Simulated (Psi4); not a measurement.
# C2H4OS (thioacetic acid): r2SCAN/def2-SVP

Aim: the vertical ionisation energy of C2H4OS (thioacetic acid) at r2SCAN/def2-SVP, from 2 runs. 

The results are computed with Psi4 1.11.

5 further runs of the same task are left out: 4 that didn't finish, 1 set aside as unsound or not needed.

### 1 Starting point

The species is C2H4OS (8 atoms), meant as a singlet with charge 0. As SMILES, `CC(=O)S`. The coordinates come from a PBE0-D4/def2-TZVP relaxation. This is one conformer, not always the lowest.

Bond lengths: C1–C2 1.502 Å, C2–O3 1.197 Å, C2–S4 1.790 Å, C1–H5 1.089 Å, C1–H6 1.091 Å, C1–H7 1.093 Å, S4–H8 1.343 Å. Angles: C1–C2–O3 124.3°, C1–C2–S4 112.8°, O3–C2–S4 122.9°, C2–C1–H5 109.1°, C2–C1–H6 111.9°, C2–C1–H7 108.4°, C2–S4–H8 94.2°, H5–C1–H6 110.6°, H5–C1–H7 108.7°, H6–C1–H7 108.0°.

### 2 Energy and gradient at r2SCAN/def2-SVP

c2h4os.xyz reads:

```xyz
8
C2H4OS
C      0.009370     1.055190    -0.001860
C      0.278630    -0.411990    -0.177640
O      1.155120    -0.860900    -0.857880
S     -0.880520    -1.440710     0.717560
H      0.927940     1.610960    -0.185020
H     -0.384160     1.280630     0.989940
H     -0.737970     1.359090    -0.739990
H     -0.368420    -2.592290     0.254890
```

job.py reads:

```python
import psi4

psi4.set_memory('2200 MB')
psi4.set_num_threads(1)
psi4.core.set_output_file('c2h4os.out', False)

with open('c2h4os.xyz') as f:
    atoms = ''.join(f.readlines()[2:])
geom = psi4.geometry('0 1\n' + atoms + 'symmetry c1\nno_reorient\nno_com')

options = {'basis': 'def2-SVP', 'reference': 'rks', 'puream': True, 'e_convergence': 1e-09, 'd_convergence': 1e-08, 'scf_type': 'pk', 'dft_radial_points': 99, 'dft_spherical_points': 590}
psi4.set_options(options)

energy_value, wavefunction = psi4.gradient('R2SCAN', return_wfn=True)
psi4.oeprop(wavefunction, 'DIPOLE', 'LOWDIN_CHARGES', 'QUADRUPOLE')
print('gradient / Eh bohr^-1')
print(energy_value.np.round(6))
print(f'energy = {wavefunction.energy():.10f} Eh')
```

The run is started by

```
$ python job.py
```

c2h4os.out:

```text
[...]
  Running in c1 symmetry.
[...]
  Nuclear repulsion =  154.200136318152857
[...]
  Multiplicity = 1
[...]
  Nalpha       = 20
  Nbeta        = 20
[...]
    Number of basis functions: 80
[...]
   @RKS iter   1:  -551.39800696312670   -6.57247e-02   9.57347e-03 ADIIS/DIIS
[...]
   @RKS iter  12:  -551.68921536055382   -4.88853e-12   7.25923e-09 DIIS
[...]
    Orbital Energies [Eh]
    ---------------------
    Doubly Occupied:
       1A    -88.537157     2A    -18.963651     3A    -10.163522
       4A    -10.068640     5A     -7.872839     6A     -5.823694
       7A     -5.819299     8A     -5.814386     9A     -1.017003
      10A     -0.755268    11A     -0.698160    12A     -0.515857
      13A     -0.445561    14A     -0.431830    15A     -0.419574
      16A     -0.371102    17A     -0.356539    18A     -0.352279
      19A     -0.250097    20A     -0.234872
[...]
  @RKS Final Energy:  -551.68921536055382
   => Energetics <=
    Nuclear Repulsion Energy =            154.2001363181528575
    One-Electron Energy =               -1064.1385966124853439
    Two-Electron Energy =                 404.7228845591816935
    DFT Exchange-Correlation Energy =     -46.4736396254030169
    Empirical Dispersion Energy =           0.0000000000000000
    VV10 Nonlocal Energy =                  0.0000000000000000
    Total Energy =                       -551.6892153605538169
[...]
  -Total Gradient:
     Atom            X                  Y                   Z
    ------   -----------------  -----------------  -----------------
       1        0.000750605313     0.002454895236    -0.001095614480
       2        0.002185911481    -0.004902852980    -0.002653545494
       3       -0.009911731681     0.005138182716     0.008001725065
       4        0.008087788849     0.000384413071    -0.006196407272
       5       -0.005151722298    -0.003072620732     0.001391795890
       6        0.002326952390    -0.001736240398    -0.005281465836
       7        0.003949334708    -0.002152667445     0.003921816822
       8       -0.001948624637     0.003793925757     0.001668313706
[...]
 Multipole Moments:
 ------------------------------------------------------------------------------------
     Multipole            Electronic (a.u.)      Nuclear  (a.u.)        Total (a.u.)
 ------------------------------------------------------------------------------------
 L = 1.  Multiply by 2.5417464519 to convert [e a0] to [Debye]
 Dipole X            :          6.5569064           -6.9579149           -0.4010085
 Dipole Y            :         46.5447914          -46.1489450            0.3958464
 Dipole Z            :         -7.0575062            7.2957412            0.2382350
 Magnitude           :                                                    0.6117664
 L = 2.  Multiply by 1.3450342976 to convert [e a0^2] to [Debye ang]
 Quadrupole XX       :       -115.5490425           90.1150519          -25.4339905
 Quadrupole XY       :        -44.4137391           45.2353868            0.8216477
[...]
```

On the terminal:

```text
gradient / Eh bohr^-1
[[ 0.000751  0.002455 -0.001096]
 [ 0.002186 -0.004903 -0.002654]
 [-0.009912  0.005138  0.008002]
 [ 0.008088  0.000384 -0.006196]
 [-0.005152 -0.003073  0.001392]
 [ 0.002327 -0.001736 -0.005281]
 [ 0.003949 -0.002153  0.003922]
 [-0.001949  0.003794  0.001668]]
energy = -551.6892153606 Eh
```

It took 26 s on 1 thread of Intel Xeon 6975P-C (Granite Rapids), shared host; peak memory 1.4 GiB.

### 3 The doublet cation

job.json reads:

```json
{
 "schema_name": "qcschema_input",
 "schema_version": 1,
 "molecule": {
  "schema_name": "qcschema_molecule",
  "schema_version": 2,
  "symbols": ["C", "C", "O", "S", "H", "H", "H", "H"],
  "geometry": [0.01770673, 1.99402011, -0.00351489, 0.52653439, -0.77854827, -0.33569095, 2.18286044, -1.62686522, -1.62115825, -1.66394165, -2.72254733, 1.35599188, 1.75355246, 3.0442732, -0.34963713, -0.72595719, 2.42003997, 1.87071548, -1.39456119, 2.56830788, -1.39837843, -0.6962129, -4.89871814, 0.48167229],
  "molecular_charge": 1,
  "molecular_multiplicity": 2,
  "fix_symmetry": "c1"
 },
 "driver": "gradient",
 "model": {
  "method": "r2scan",
  "basis": "def2-SVP"
 },
 "keywords": {
  "reference": "uks",
  "puream": true,
  "e_convergence": 1e-09,
  "d_convergence": 1e-08,
  "scf_type": "pk",
  "dft_radial_points": 99,
  "dft_spherical_points": 590,
  "maxiter": 100,
  "scf_properties": ["LOWDIN_CHARGES", "WIBERG_LOWDIN_INDICES", "MULLIKEN_CHARGES"]
 }
}
```

The run is started by

```
$ psi4 --qcschema job.json -n 1 --memory 2200MB
```

stdout (excerpt; [...] marks lines left out):

```text
[...]
  Running in c1 symmetry.
[...]
  Nuclear repulsion =  154.200136275629688
[...]
  Multiplicity = 2
[...]
  Nalpha       = 20
  Nbeta        = 19
[...]
    Number of basis functions: 80
[...]
   @UKS iter   1:  -551.01098779748565    3.21294e-01   9.38997e-03 ADIIS/DIIS
[...]
   @UKS iter  21:  -551.32752063430337   -5.57066e-12   6.59696e-09 DIIS
[...]
   @S^2 Observed:                7.583230167E-01
[...]
  @UKS Final Energy:  -551.32752063430337
   => Energetics <=
    Nuclear Repulsion Energy =            154.2001362756296885
    One-Electron Energy =               -1053.2019012150967683
    Two-Electron Energy =                 393.7743866206841972
    DFT Exchange-Correlation Energy =     -46.1001423155204719
    Empirical Dispersion Energy =           0.0000000000000000
    VV10 Nonlocal Energy =                  0.0000000000000000
    Total Energy =                       -551.3275206343033688
[...]
 Multipole Moments:
[...]
  Mulliken Charges: (a.u.)
   Center  Symbol    Alpha    Beta     Spin     Total
       1     C     3.07580  2.95017  0.12563 -0.02596
       2     C     2.96406  3.05374 -0.08968 -0.01780
       3     O     4.29801  3.58173  0.71628  0.12026
       4     S     7.99925  7.74194  0.25730  0.25881
       5     H     0.42000  0.42369 -0.00368  0.15631
       6     H     0.42699  0.42396  0.00303  0.14905
       7     H     0.41168  0.41248 -0.00080  0.17583
       8     H     0.40420  0.41229 -0.00808  0.18351
   Total alpha = 20.00000, Total beta = 19.00000, Total charge =  1.00000
[...]
  -Total Gradient:
     Atom            X                  Y                   Z
    ------   -----------------  -----------------  -----------------
       1       -0.008063646892    -0.008656817125     0.001760506584
       2        0.035742290893    -0.009681662780    -0.024113482277
       3       -0.014862927046     0.012588930422     0.010434235786
       4       -0.012325491930    -0.007294831945     0.007900045607
       5       -0.005832009446    -0.003896532283     0.001599990397
       6        0.001291688892     0.004035364496    -0.007003150100
       7        0.004804781757     0.001601787137     0.007880915513
       8       -0.000492433300     0.011239808564     0.001299974720
[...]
```

The result, in JSON:

```text
{
 "driver": "gradient",
 "model": {
  "method": "r2scan",
  "basis": "def2-SVP"
 },
 "success": true,
 "return_result": [-0.008063646891897463, -0.008656817125462176, 0.0017605065843318488, 0.035742290892882056, -0.009681662780361658, -0.024113482276542364, -0.014862927046457752, 0.0125889304219306, 0.01043423578632785, -0.012325491929608468, -0.0072948319446619475, 0.007900045606818173, -0.0058320094461518646, -0.0038965322828370397, 0.0015999903970979404, 0.0012916888924989212, 0.004035364496251012, -0.007003150099740396, 0.004804781757182436, 0.0016017871370558878, 0.007880915512802567, -0.0004924332997063435, 0.011239808564316056, 0.0012999747202855488],
 "properties": {
  "calcinfo_nbasis": 80,
  "calcinfo_nmo": 80,
  "calcinfo_nalpha": 20,
  "calcinfo_nbeta": 19,
  "calcinfo_natom": 8,
  "nuclear_repulsion_energy": 154.2001362756297,
  "return_energy": -551.3275206343034,
  "return_gradient": [-0.008063646891897463, -0.008656817125462176, 0.0017605065843318488, 0.035742290892882056, -0.009681662780361658, -0.024113482276542364, -0.014862927046457752, 0.0125889304219306, 0.01043423578632785, -0.012325491929608468, -0.0072948319446619475, 0.007900045606818173, -0.0058320094461518646, -0.0038965322828370397, 0.0015999903970979404, 0.0012916888924989212, 0.004035364496251012, -0.007003150099740396, 0.004804781757182436, 0.0016017871370558878, 0.007880915512802567, -0.0004924332997063435, 0.011239808564316056, 0.0012999747202855488],
  "scf_one_electron_energy": -1053.2019012150968,
  "scf_two_electron_energy": 393.7743866206842,
  "scf_xc_energy": -46.10014231552047,
  "scf_dipole_moment": [-0.18233167032229924, 0.41173214513961653, 0.03452603350286043],
  "scf_total_energy": -551.3275206343034,
  "scf_total_gradient": [-0.008063646891897463, -0.008656817125462176, 0.0017605065843318488, 0.035742290892882056, -0.009681662780361658, -0.024113482276542364, -0.014862927046457752, 0.0125889304219306, 0.01043423578632785, -0.012325491929608468, -0.0072948319446619475, 0.007900045606818173, -0.0058320094461518646, -0.0038965322828370397, 0.0015999903970979404, 0.0012916888924989212, 0.004035364496251012, -0.007003150099740396, 0.004804781757182436, 0.0016017871370558878, 0.007880915512802567, -0.0004924332997063435, 0.011239808564316056, 0.0012999747202855488],
  "scf_iterations": 21
 }
}
```

Wall time 56 s (1 thread of Intel Xeon 6975P-C (Granite Rapids), shared host); peak memory 1.4 GiB.

### 4 Outcome

Level: r2SCAN/def2-SVP.

| quantity | value |
| --- | --- |
| singlet C2H4OS: total energy | -551.68922 Eh |
| singlet C2H4OS: dipole moment | 1.55 D |
| singlet C2H4OS: HOMO energy | -6.39 eV |
| singlet C2H4OS: LUMO energy | -1.29 eV |
| singlet C2H4OS: HOMO–LUMO gap | 5.10 eV |
| singlet C2H4OS: largest force on an atom | 0.706 eV/Å |
| doublet cation: total energy | -551.32752 Eh |
| doublet cation: HOMO energy (highest over α and β) | -13.64 eV |
| doublet cation: LUMO energy (lowest over α and β) | -13.14 eV |
| doublet cation: ⟨S²⟩ | 0.758 |
| doublet cation: largest force on an atom | 2.272 eV/Å |
| vertical ionisation energy (to the doublet cation) | 9.842 eV |

**Reading.** The vertical ionisation energy comes to 9.84 eV (227 kcal/mol). The largest force (singlet C2H4OS) is 0.71 eV/Å: the shape isn't a stationary point for this species at this level. The negative HOMO energy of the first species, 6.39 eV, lies 3.45 eV below that difference. Mulliken charges (doublet cation) run from -0.03 on C1 to +0.26 on S4; they depend strongly on the basis.
